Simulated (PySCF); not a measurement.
B (SMILES [B-]), charge -1, triplet. Base run: PySCF with HF/cc-pVTZ.

Geometry (Å):
```xyz
1

B      0.0000     0.0000     0.0000
```
Charge -1, spin multiplicity 3.
Orbitals are unrestricted.
All else is at PySCF's defaults.
Base energy -24.51003 Eh.

The base run was repeated with changes; each row names its change, and settings that it needs were set with it.

```tsv
change	ΔE vs base (kcal/mol)	<S^2>	SCF cycles
base	0.000	2.009	8
charge = 0; multiplicity = 2; reference = restricted open-shell	-11.37	0.750	7
reference = restricted open-shell	1.91	2.000	6
charge = -1; multiplicity = 5	29.19	6.000	7
charge = -1; multiplicity = 5; reference = restricted open-shell	29.20	6.000	7
charge = 1; multiplicity = 3; reference = restricted open-shell	244.1	2.000	7
charge = 1; multiplicity = 3	244.1	2.000	7
charge = -1; multiplicity = 1	34.90	0.000	7
charge = -1; multiplicity = 7	4463.3	12.000	8
charge = 0; multiplicity = 4	(withheld)	(withheld)	7
charge = -2; multiplicity = 2	204.1	0.757	9
charge = 0; multiplicity = 2	(withheld)	(withheld)	8
```

Task: Some entries are withheld; supply them.

Result: 
- charge = 0; multiplicity = 4, ΔE vs base (kcal/mol): 36.85
- charge = 0; multiplicity = 4, <S^2>: 3.750
- charge = 0; multiplicity = 2, ΔE vs base (kcal/mol): -13.83
- charge = 0; multiplicity = 2, <S^2>: 0.760

Open shells are given as the SCF converged; they aren't shown to be the lowest states, and a large step between rows can be another state.

All states are at the same geometry, so the differences are vertical. Another spin state of an ion may lie lower. Anions depend strongly on diffuse functions, and one that lies above the neutral species isn't bound at this level. A row whose <S^2> is well above S(S+1) is a mixture of spin states.
